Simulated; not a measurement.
in.yaml

```yaml
crystal:
  periodic: [false, false, false]
  atoms:
    - {symbol: Si, position_ang: [0.000000, 0.000000, -3.023730]}
    - {symbol: Mg, position_ang: [0.000000, 0.000000, -0.413135]}
    - {symbol: H, position_ang: [0.000000, 0.000000, 3.436865]}
basis:
  gaussian: {orbitals: 6-31G}
magnetization: {spin_polarized: false, initial_magnetization: 1}
correlation: {active_space: {window: {electrons: 3, orbitals: 8}, states: [{multiplicity: 2, weights: [1, 1, 1]}]}}
accuracy: high
```

```sh
$ dft run in.yaml --threads 1 --pin off --events-out ev --progress --plain --max-ram 2393MiB
```

Log:

```
571 factors; integrals over basis functions are off by at most 4.1e-9 eV
mean field evaluation 1: about -13298.6190 eV, gradient 1.5e1 eV
mean field evaluation 2: about -13298.6258 eV, gradient 1.5e1 eV
mean field evaluation 4: about -13300.4695 eV, gradient 9.5e0 eV
mean field evaluation 8: about -13302.0216 eV, gradient 1.7e-1 eV
mean field evaluation 16: about -13298.3788 eV, gradient 1.6e1 eV
mean field evaluation 32: about -13302.8398 eV, gradient 5.7e-5 eV
mean field evaluation 64: about -13302.8405 eV, gradient 1.0e-1 eV
mean field evaluation 96: about -13300.7456 eV, gradient 1.4e1 eV
mean field evaluation 128: about -13297.4087 eV, gradient 1.2e1 eV
mean field evaluation 160: about -13299.5736 eV, gradient 1.2e1 eV
mean field -13302.83976883 eV, -488.8703445159 hartree, gradient 1.5e-8 eV, S^2 0.750000; 13 other end points of the search recorded, 0 dependent functions left out
reference -13302.83976883 eV, -488.8703445159 hartree; 14, 13 occupied and 14, 15 virtual orbitals, 571 factors
state -13304.13448407 eV, -488.9179244235 hartree
state -13303.77414892 eV, -488.9046823507 hartree
state -13303.77414892 eV, -488.9046823507 hartree
Total energy: -13303.89426064 eV, -488.9090963750 hartree
```

The total printed last is the weighted mean of the 3 states, 0.240 eV above the lowest of them, and is no single state's energy.

Ran on 1 thread of Arm Neoverse V1, shared host: 7 s wall, 0.15 GiB peak host memory.
